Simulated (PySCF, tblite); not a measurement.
Isomers of C3H4Cl (doublet state), one GFN2-xTB conformer each. Single-point energies are computed at B3LYP/pcH-1 (PySCF, gas phase, no added dispersion term), electronic only. GFN2-xTB treats the open shell by occupation alone, and not every SCF solution was tested for stability.

```
       SMILES  GFN2-xTB relative energy (kJ/mol)
    C=C[CH]Cl                                0.0
 [CH2]/C=C\Cl                                1.4
    Cl[C]1CC1                               67.9
[H]/[C]=C\CCl                              136.2
   C/C=[C]\Cl                               73.8
     C=[C]CCl                               97.6
```

Conformers: `[CH2:1]=[CH:2][CH:3][Cl:4]` (doublet state) with C1–C2–C3–Cl4 180°; `[CH2:1]/[CH:2]=[CH:3]\[Cl:4]` (doublet state) with H–C1–C2–C3 180° and 0°; `[H]/[C:1]=[CH:2]\[CH2:3][Cl:4]` (doublet state) with C1–C2–C3–Cl4 -115°; `[CH2:1]=[C:2][CH2:3][Cl:4]` (doublet state) with C1–C2–C3–Cl4 0°.

Task: What does B3LYP/pcH-1 give for the same structures?

Result: 
```
       SMILES  B3LYP/pcH-1 E (Eh)  B3LYP/pcH-1 (kJ/mol)  GFN2-xTB (kJ/mol)  point group
 [CH2]/C=C\Cl          -576.87777                   0.0                1.4           Cs
    C=C[CH]Cl          -576.87705                   1.9                0.0           Cs
   C/C=[C]\Cl          -576.83978                  99.8               73.8           Cs
     C=[C]CCl          -576.83952                 100.4               97.6           Cs
    Cl[C]1CC1          -576.83130                 122.0               67.9           Cs
[H]/[C]=C\CCl          -576.83105                 122.7              136.2           C1
```

GFN2-xTB puts C=C[CH]Cl lowest instead; measured from each level's own lowest isomer, the values differ by up to 54.1 kJ/mol (Cl[C]1CC1: 67.9 against 122.0). Neighbours under 21 kJ/mol apart ([CH2]/C=C\Cl and C=C[CH]Cl; C/C=[C]\Cl and C=[C]CCl; Cl[C]1CC1 and [H]/[C]=C\CCl) can change places with a better method, another conformer or zero-point energy.

Task: What happens when harmonic zero-point energies from GFN2-xTB frequencies are added?

Result: 
| SMILES | ZPE (kJ/mol) | electronic (kJ/mol) | with ZPE (kJ/mol) |
| --- | --- | --- | --- |
| [CH2]/C=C\Cl | 147.8 | 0.0 | 0.0 |
| C=C[CH]Cl | 147.4 | 1.9 | 1.5 |
| C/C=[C]\Cl | 149.8 | 99.8 | 101.8 |
| C=[C]CCl | 142.5 | 100.4 | 95.1 |
| Cl[C]1CC1 | 152.5 | 122.0 | 126.7 |
| [H]/[C]=C\CCl | 145.6 | 122.7 | 120.4 |

The zero-point energies span 10.0 kJ/mol. The lowest isomer stays, but the order above it changes.

Task: As an exercise, what shares would exp(−E/RT) give at 298.15 K from these electronic energies alone (no entropy, no degeneracies)?

Result: RT = 2.479 kJ/mol: [CH2]/C=C\Cl 68.3 %, C=C[CH]Cl 31.7 %, C/C=[C]\Cl under 0.1 %, C=[C]CCl under 0.1 %, Cl[C]1CC1 under 0.1 %, [H]/[C]=C\CCl under 0.1 %.

Wall time of the runs with 8 atoms in the input: PySCF (6 runs), 12 to 14 s each. They ran on one thread of Arm Neoverse V2 or Intel Xeon Platinum 8581C. Each time covers all that its run computed. The hosts were shared, so the times are rough.
